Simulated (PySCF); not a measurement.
# SiH2 (SMILES [H][Si][H]) at CCSDTQ/SBKJC (core potential)

Aim: the energy change on altering one bond length of SiH2 at CCSDTQ/SBKJC (core potential), from 2 runs. The job is set up through a Python script.

The calculation is run with PySCF 2.14.0.

9 further runs of the same task are left out: 9 set aside as unsound or not needed.

## Step 1: The structure to begin with

SiH2: 3 atoms, total charge 0, spin state singlet. As SMILES, `[H][Si][H]`. Geometry: relaxed at GFN2-xTB.

Bond lengths: Si1–H2 1.486 Å, Si1–H3 1.485 Å. Angles: H2–Si1–H3 97.1°.

## Step 2: A single-point energy at CCSDTQ/SBKJC (core potential)

run.py reads:

```python
# SiH2
from pyscf import gto, cc

system = gto.M(
    atom='''
Si     0.005220    -0.008160    -0.655700
H      1.110230    -0.020010     0.337410
H     -1.115450     0.028170     0.318290
''',
    basis='sbkjc',
    max_memory=1860,
    ecp={'Si': 'sbkjc'},
    verbose=3,
    charge=0,
)

myscf = system.RHF()
myscf.conv_tol = 1e-10
myscf.kernel()
if not myscf.converged:
    myscf = myscf.newton().run(myscf.mo_coeff, myscf.mo_occ)

mycc = cc.CCSDTQ(myscf)
mycc.kernel()
energy = mycc.e_tot
print('E = %.10f Eh' % energy)
```

Command:

```sh
$ OMP_NUM_THREADS=1 python run.py
```

Output:

```text
converged SCF energy = -4.79532799448835
_make_eris_incore_RCCSDTQ

WARN: A large `blksize` is being used, which may cause large memory consumption
      for storing contraction intermediates. If memory is sufficient, consider using
      `pyscf.cc.rccsdtq_highm.RCCSDTQ` instead.

RCCSDTQ converged
E(RCCSDTQ) = -4.853227248233103   E_corr = -0.05789925374475508
E_corr(same-spin) = -0.00181321799181585
E_corr(oppo-spin) = -0.0560860357529392
E = -4.8532272482 Eh
```

It took 9 s on 1 thread of Arm Neoverse V2, shared host; peak memory 0.15 GiB.

## Step 3: The distorted shape at the same level

run.py reads:

```python
from pyscf import gto, cc

mol = gto.M(
    atom='''
Si     1.068702    -0.049745    -2.159345
H      3.156869    -0.072138    -0.282639
H     -2.107895     0.053234     0.601481
''',
    ecp={'Si': 'sbkjc'},
    charge=0,
    max_memory=1860,
    unit='bohr',
    basis='sbkjc',
    verbose=3,
)

myscf = mol.RHF()
myscf.conv_tol = 1e-10
myscf.kernel()
if not myscf.converged:
    myscf = myscf.newton().run(myscf.mo_coeff, myscf.mo_occ)

mycc = cc.CCSDTQ(myscf)
mycc.kernel()
e_tot = mycc.e_tot
print('E(%s) = %.9f' % ('CCSDTQ', e_tot))
```

Command:

```sh
$ OMP_NUM_THREADS=1 python run.py
```

Output:

```text
converged SCF energy = -4.73920272783303
_make_eris_incore_RCCSDTQ

WARN: A large `blksize` is being used, which may cause large memory consumption
      for storing contraction intermediates. If memory is sufficient, consider using
      `pyscf.cc.rccsdtq_highm.RCCSDTQ` instead.

RCCSDTQ converged
E(RCCSDTQ) = -4.81698504021833   E_corr = -0.07778231238530066
E_corr(same-spin) = -0.00193016589401962
E_corr(oppo-spin) = -0.075852146491281
E(CCSDTQ) = -4.816985040
```

It took 11 s on 1 thread of Arm Neoverse V2, shared host; peak memory 0.15 GiB.

## Step 4: Summary of results

Level: CCSDTQ/SBKJC (core potential).

| quantity | value |
| --- | --- |
| first shape: total energy | -4.85323 Eh |
| first shape: dipole moment (Hartree–Fock density) | 1.48 D |
| first shape: HOMO energy (Hartree–Fock orbitals) | -8.79 eV |
| first shape: LUMO energy (Hartree–Fock orbitals) | -0.02 eV |
| first shape: HOMO–LUMO gap (Hartree–Fock orbitals) | 8.77 eV |
| first shape: correlation energy | -57.9 mEh |
| first shape: T1 diagnostic | 0.010 |
| distorted shape: total energy | -4.81699 Eh |
| distorted shape: dipole moment (Hartree–Fock density) | 1.68 D |
| distorted shape: HOMO energy (Hartree–Fock orbitals) | -8.84 eV |
| distorted shape: LUMO energy (Hartree–Fock orbitals) | -0.40 eV |
| distorted shape: HOMO–LUMO gap (Hartree–Fock orbitals) | 8.44 eV |
| distorted shape: correlation energy | -77.8 mEh |
| distorted shape: T1 diagnostic | 0.020 |
| energy change with the Si1–H3 bond stretched from 1.485 to 2.228 Å | 0.986 eV |

What this shows: With the Si1–H3 bond stretched from 1.485 to 2.228 Å the energy rises by 0.99 eV (95.2 kJ/mol). The first shape isn't relaxed at this level, so the change isn't measured from a minimum.
